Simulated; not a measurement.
Related cells compared by their volume per atom.

Cell A: Ba (bcc, Im-3m), 1 atom in the cell, k-point mesh 18×18×18 on the run's own vectors.
```xyz
1
Lattice="-2.5100 2.5100 2.5100 2.5100 -2.5100 2.5100 2.5100 2.5100 -2.5100" Properties=species:S:1:pos:R:3 pbc="T T T"
Ba     0.0000     0.0000     0.0000
```

Cell B: Ba (diamond, Fd-3m), 2 atoms in the cell; this is a structure built by hand that this text hasn't matched to a measured one, k-point mesh 12×12×12 on the run's own vectors.
```xyz
2
Lattice="0.0000 3.8499 3.8499 3.8499 0.0000 3.8499 3.8499 3.8499 0.0000" Properties=species:S:1:pos:R:3 pbc="T T T"
Ba     0.0000     0.0000     0.0000
Ba     1.9249     1.9249     1.9249
```

Computed with an electronic-structure code (plane waves, PAW), the program's default PAW set. Each column's cells are at rest at that level. No structure search was made; lower ones may exist. The meshes named are those of the closing points.

Values (Å³):

| cell | PBE | r2SCAN (own geometry) |
|---|---|---|
| A | 63.25 | 65.26 |
| B | 57.06 | 54.23 |

With PBE the value of A exceeds that of B by 6.19 Å³. With r2SCAN (own geometry) the value of A exceeds that of B by 11.03 Å³.

The program is a code for electronic structure.
